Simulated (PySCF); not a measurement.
# One shape, several levels: [C2H3O2]− (SMILES CC(=O)[O-])

Wanted: a comparison of 5 runs (HF/STO-3G, HF/3-21G, PBE0/def2-SVP, B2PLYP/def2-TZVP, CAM-B3LYP/pcseg-2) of [C2H3O2]−. The job is set up through a Python script.

The calculation is run with PySCF 2.14.0.

## Step 1: The system as given

[C2H3O2]−: 7 atoms, total charge -1, spin state singlet. SMILES: `CC(=O)[O-]`. The shape is that of a GFN2-xTB optimisation.

Bond lengths: C1–C2 1.586 Å, C2–O3 1.239 Å, C2–O4 1.239 Å, C1–H5 1.089 Å, C1–H6 1.089 Å, C1–H7 1.090 Å. Angles: C1–C2–O3 115.5°, C1–C2–O4 115.6°, O3–C2–O4 128.9°, C2–C1–H5 110.3°, C2–C1–H6 110.1°, C2–C1–H7 108.5°, H5–C1–H6 110.2°, H5–C1–H7 108.9°, H6–C1–H7 108.7°.

## Step 2: Energy and forces at HF/STO-3G (run 1)

Input file job.py:

```python
# CC(=O)[O-]
import pyscf.grad
from pyscf import gto, scf

molecule = gto.M(
    atom='''
C       -0.347900       0.555510      -0.163180
C        0.483280      -0.741860       0.212880
O        0.863820      -0.808430       1.390470
O        0.653340      -1.554680      -0.707110
H       -0.274920       0.754610      -1.231440
H        0.016010       1.410800       0.404260
H       -1.393620       0.384050       0.094120
''',
    max_memory=1860,
    charge=-1,
    basis='sto-3g',
    verbose=3,
)

calc0 = scf.RHF(molecule)
calc0.conv_tol = 1e-10
calc0.kernel()
if not calc0.converged:
    calc0 = calc0.newton().run(calc0.mo_coeff, calc0.mo_occ)

e_final = calc0.e_tot
print(f'total energy: {e_final:.8f} hartree')
grad = calc0.Gradients().kernel()
calc0.analyze()
```

The run is started by

```sh
$ OMP_NUM_THREADS=1 python job.py
```

Standard output:

```text
converged SCF energy = -224.044341650101
total energy: -224.04434165 hartree
--------------- RHF gradients ---------------
         x                y                z
0 C     0.0082795213    -0.0099073306     0.0023929639
1 C     0.0019917797    -0.0055159946     0.0022863248
2 O    -0.0128335553    -0.0018160707    -0.0477385164
3 O    -0.0040717745     0.0291913405     0.0394609508
4 H     0.0032870949    -0.0042602490    -0.0037672976
5 H     0.0047074255    -0.0012399788     0.0044317884
6 H    -0.0013604915    -0.0064517167     0.0029337861
----------------------------------------------
**** MO energy ****
MO #1   energy= -19.7752903125926  occ= 2
MO #2   energy= -19.7746132575542  occ= 2
MO #3   energy= -10.8081654584226  occ= 2
MO #4   energy= -10.7843804105587  occ= 2
MO #5   energy= -0.994083360040979 occ= 2
MO #6   energy= -0.877101296944057 occ= 2
MO #7   energy= -0.688275912013628 occ= 2
MO #8   energy= -0.357492038041278 occ= 2
MO #9   energy= -0.321903329410503 occ= 2
MO #10  energy= -0.312344000877343 occ= 2
MO #11  energy= -0.231326885548258 occ= 2
MO #12  energy= -0.165461198600322 occ= 2
MO #13  energy= -0.155011354143459 occ= 2
MO #14  energy= 0.027390825740927  occ= 2
MO #15  energy= 0.0348781902071149 occ= 2
MO #16  energy= 0.0758317774824597 occ= 2
MO #17  energy= 0.67577446877689   occ= 0
MO #18  energy= 0.909147490190832  occ= 0
MO #19  energy= 0.926258958306908  occ= 0
MO #20  energy= 0.949302722880685  occ= 0
MO #21  energy= 0.959643798874675  occ= 0
MO #22  energy= 1.21556674297272   occ= 0
MO #23  energy= 1.40740376620207   occ= 0
 ** Mulliken atomic charges  **
charge of    0C =     -0.17599
charge of    1C =      0.16622
charge of    2O =     -0.48629
charge of    3O =     -0.48533
charge of    4H =     -0.00558
charge of    5H =     -0.00575
charge of    6H =     -0.00728

WARN: System has nonzero charge -1; the dipole moment is origin-dependent.
Location of origin: [0. 0. 0.]

Dipole moment(X, Y, Z, Debye): -3.25038,  5.02971, -1.45281
```

Run time: 2.4 s. Hardware: 1 thread of Intel Xeon at 2.50GHz (Skylake/Cascade Lake), shared host; peak memory 0.12 GiB.

## Step 3: Energy and gradient at HF/3-21G (run 2)

Input file start.xyz:

```xyz
7
C2H3O2
C     -0.347900     0.555510    -0.163180
C      0.483280    -0.741860     0.212880
O      0.863820    -0.808430     1.390470
O      0.653340    -1.554680    -0.707110
H     -0.274920     0.754610    -1.231440
H      0.016010     1.410800     0.404260
H     -1.393620     0.384050     0.094120
```

Input file job.py:

```python
import pyscf.grad
from pyscf import gto

mol = gto.Mole()
mol.atom = 'start.xyz'
mol.basis = '3-21g'
mol.charge = -1
mol.max_memory = 1860
mol.verbose = 4
mol.build()

mf = mol.RHF()
mf.conv_tol = 1e-10
mf.kernel()
if not mf.converged:
    mf = mf.newton().run(mf.mo_coeff, mf.mo_occ)

etot = mf.e_tot
print('E = %.10f Eh' % etot)
grad = mf.Gradients().kernel()
dip = mf.dip_moment()
pop, q = mf.mulliken_pop()
```

The run is started by

```sh
$ OMP_NUM_THREADS=1 python job.py
```

Standard output:

```text
PySCF version 2.14.0

[... 63 lines left out ...]
converged SCF energy = -225.932540851856
[... 15 lines left out ...]
WARN: System has nonzero charge -1; the dipole moment is origin-dependent.
[... 2 lines left out ...]
Dipole moment(X, Y, Z, Debye): -3.75998,  5.72521, -1.63842
[... 50 lines left out ...]
charge of    6H =      0.15608
```

It took 2.6 s on 1 thread of Intel Xeon at 2.50GHz (Skylake/Cascade Lake), shared host; peak memory 0.12 GiB.

## Step 4: Energy and gradient at PBE0/def2-SVP (run 3)

Input file input.py:

```python
from pyscf import gto, dft

molecule = gto.Mole()
molecule.atom = '''
C   -0.347900   0.555510  -0.163180
C    0.483280  -0.741860   0.212880
O    0.863820  -0.808430   1.390470
O    0.653340  -1.554680  -0.707110
H   -0.274920   0.754610  -1.231440
H    0.016010   1.410800   0.404260
H   -1.393620   0.384050   0.094120
'''
molecule.verbose = 4
molecule.max_memory = 1860
molecule.charge = -1
molecule.basis = 'def2-svp'
molecule.build()

mf = dft.RKS(molecule)
mf.xc = 'pbe0'
mf.conv_tol = 1e-10
mf.grids.level = 5
mf.kernel()
if not mf.converged:
    mf = mf.newton().run(mf.mo_coeff, mf.mo_occ)

etot = mf.e_tot
print('Final energy', etot)
grad = mf.nuc_grad_method().kernel()
mf.analyze()
```

The run is started by

```sh
$ OMP_NUM_THREADS=1 python input.py
```

Standard output:

```text
PySCF version 2.14.0

[... 101 lines left out ...]
MO #1   energy= -18.9077966354322  occ= 2
[... 13 lines left out ...]
MO #15  energy= -0.0151067355141024 occ= 2
[... 13 lines left out ...]
MO #29  energy= 0.843462677966876  occ= 0
[... 13 lines left out ...]
MO #43  energy= 1.65933750224173   occ= 0
[... 13 lines left out ...]
MO #57  energy= 2.6716463468762    occ= 0
[... 13 lines left out ...]
MO #71  energy= 3.97783858291391   occ= 0
[... 82 lines left out ...]
WARN: System has nonzero charge -1; the dipole moment is origin-dependent.
Location of origin: [0. 0. 0.]

Dipole moment(X, Y, Z, Debye): -3.44698,  5.21286, -1.48815
```

It took 42 s on 1 thread of Intel Xeon at 2.50GHz (Skylake/Cascade Lake), shared host; peak memory 0.69 GiB.

Run 4 isn't shown in full; the table further down has it.

## Step 5: Energy and forces at CAM-B3LYP/pcseg-2 (run 5)

Input file input.py:

```python
# CC(=O)[O-]
import pyscf.grad
from pyscf import gto, dft

mol = gto.M(
    atom='''
C     -0.657436     1.049762    -0.308366
C      0.913267    -1.401912     0.402285
O      1.632383    -1.527711     2.627607
O      1.234634    -2.937919    -1.336244
H     -0.519524     1.426006    -2.327084
H      0.030255     2.666026     0.763941
H     -2.633560     0.725749     0.177861
''',
    max_memory=1860,
    unit='bohr',
    basis='pcseg-2',
    charge=-1,
    verbose=3,
)

mf = dft.RKS(mol)
mf.xc = 'cam-b3lyp'
mf.grids.level = 5
mf.conv_tol = 1e-10
mf.kernel()
if not mf.converged:
    mf = mf.newton().run(mf.mo_coeff, mf.mo_occ)

energy = mf.e_tot
print('E(%s) = %.9f' % ('CAM-B3LYP', energy))
grad = mf.Gradients().kernel()
mf.analyze()
```

The run is started by

```sh
$ OMP_NUM_THREADS=1 python input.py
```

Standard output:

```text
converged SCF energy = -228.531787763199
[... 33 lines left out ...]
MO #22  energy= 0.367773631835286  occ= 0
[... 27 lines left out ...]
MO #50  energy= 1.29116455755471   occ= 0
[... 27 lines left out ...]
MO #78  energy= 2.53517785607583   occ= 0
[... 27 lines left out ...]
MO #106 energy= 4.27515209986056   occ= 0
[... 27 lines left out ...]
MO #134 energy= 5.27907419118739   occ= 0
[... 27 lines left out ...]
MO #162 energy= 7.74210162398091   occ= 0
[... 9 lines left out ...]
WARN: System has nonzero charge -1; the dipole moment is origin-dependent.
Location of origin: [0. 0. 0.]

Dipole moment(X, Y, Z, Debye): -3.66835,  5.68675, -1.64396
```

Run time: 7.1 min. Hardware: 1 thread of Intel Xeon at 2.50GHz (Skylake/Cascade Lake), shared host; peak memory 2 GiB.

## Step 6: All runs side by side

```
run              level  integration grid      task  frozen core orbitals  energy (Eh)  HOMO energy (eV)  LUMO energy (eV)  HOMO–LUMO gap (eV)  wall time
  1          HF/STO-3G                 –  gradient                     –  -224.044342              2.06             18.39               16.33      2.4 s
  2           HF/3-21G                 –  gradient                     –  -225.932541             -3.46             12.56               16.02      2.6 s
  3      PBE0/def2-SVP                 5  gradient                     –  -228.080369             -0.23              6.96                7.19       42 s
  4   B2PLYP/def2-TZVP                 5    energy                     4  -228.447342             -2.52              6.64                9.16       62 s
  5  CAM-B3LYP/pcseg-2                 5  gradient                     –  -228.531788             -2.61              5.49                8.09    7.1 min
```

## Step 7: Outcome

| quantity | value |
| --- | --- |
| run 5: total energy | -228.53179 Eh |
| run 5: HOMO energy | -2.61 eV |
| run 5: LUMO energy | 5.49 eV |
| run 5: HOMO–LUMO gap (to an unbound level, set by the basis) | 8.09 eV |
| run 5: largest force on an atom | 0.847 eV/Å |

In words: The HOMO–LUMO gap runs from 7.19 eV (PBE0/def2-SVP) to 16.33 eV (HF/STO-3G). The two ends differ in method and basis. The empty levels of an anion lie above zero and hang on the basis. Totals of different functionals can't be ranked against each other. In run 1 the basis is minimal, so dipoles, gaps and forces are rough. All runs together took 8.9 min, the longest 7.1 min.
